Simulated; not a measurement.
This script for a ladder of methods at one geometry of H3SSi, SMILES [SiH2]S with the program, Python API holds a mistake.

The script reads `h3ssi.xyz`:
```text
5

Si   -0.09080   -0.73650   -0.34790
S     0.30380    1.40220   -0.31220
H    -0.09650   -1.19880    1.01800
H    -1.44890   -0.85480   -0.86880
H     1.38220    1.31430    0.46940
```

`h3ssi.py`
```python
# -*- coding: utf-8 -*-
"""One geometry of H3SSi, method by method."""

from pathlib import Path

import dft as az
import numpy as np

geometry = az.Crystal.molecule_from_extxyz("h3ssi.xyz")

base = geometry.calculation().basis(gaussian="cc-pVDZ")

print("functional    E (Ha)        dipole (D)   HOMO (eV)  LUMO (eV)")
for name in ["pbe", "hf", "revpbe", "blyp", "r2scan"]:
    r = base.functional(name).forces().orbitals().run(threads=1, backend="cpu", runs_dir="runs").report
    lines = Path(r["orbitals_path"]).read_text().splitlines()
    field_of = lambda key: [line.split("=")[1].strip() for line in lines if line.startswith(key)]
    orbitals = [(27.211386 * float(e), s, float(n)) for e, s, n in zip(field_of("Ene="), field_of("Spin="), field_of("Occup="))]
    homo = max(e for e, _, n in orbitals if n > 0.5)
    lumo = min(e for e, _, n in orbitals if n < 0.5)
    dipole = 4.803205 * np.linalg.norm(r["charge_distribution"]["dipole_moment_e_ang"])
    print(f"{name:10s} {r['free_energy_ev'] / 27.211386246:14.6f} {dipole:9.3f} {homo:11.3f} {lumo:10.3f}")
```

Output of `python h3ssi.py`:
```text
functional    E (Ha)        dipole (D)   HOMO (eV)  LUMO (eV)
pbe           -689.125560     0.976      -4.267     -0.476
hf            -688.190973     1.547      -3.964      3.617
revpbe        -689.322810     0.984      -4.219     -0.386
blyp          -689.438353     0.908      -4.124     -0.331
r2scan        -689.399533     1.138      -4.279     -0.132
```

No error stopped it. What is wrong with the input all the same?

The fault: an open-shell molecule is run without spin. The change:

```diff
--- before
+++ after
@@ -10,3 +10,5 @@
 
-base = geometry.calculation().basis(gaussian="cc-pVDZ")
+base = geometry.calculation()
+base = base.basis(gaussian="cc-pVDZ")
+base = base.spin("collinear", total=1)
```

After the fix:

```console
$ python h3ssi.py
functional    E (Ha)        dipole (D)   HOMO (eV)  LUMO (eV)
pbe           -689.126128     0.976      -4.958     -3.531
hf            -688.192618     1.520      -8.935      1.016
revpbe        -689.323449     0.985      -4.957     -3.427
blyp          -689.438818     0.907      -4.716     -3.505
r2scan        -689.400638     1.135      -5.337     -3.138
```

Reading the output:
- Total energies depend on the basis set; only differences at equal settings carry meaning.
- The geometry is a force-field or estimated start, not a minimum of this method, and the basis set is short of its limit. A lower total doesn't mark the better method: functionals have no common bound, and MP2 and coupled cluster aren't variational.
- The species is open-shell (spin multiplicity 2).
- Levels such as HOMO and LUMO are orbital energies: with these approximate functionals they aren't the ionisation energy and electron affinity, and their gap isn't the fundamental gap.
- For Al to Cl the sets with a tight d function, cc-pV(X+d)Z, are usual.
- Wall time of the script: 7.5 s on 1 thread of Intel(R) Xeon(R) Platinum 8375C CPU @ 2.90GHz (Ice Lake) (shared host), peak memory 0.22 GiB.
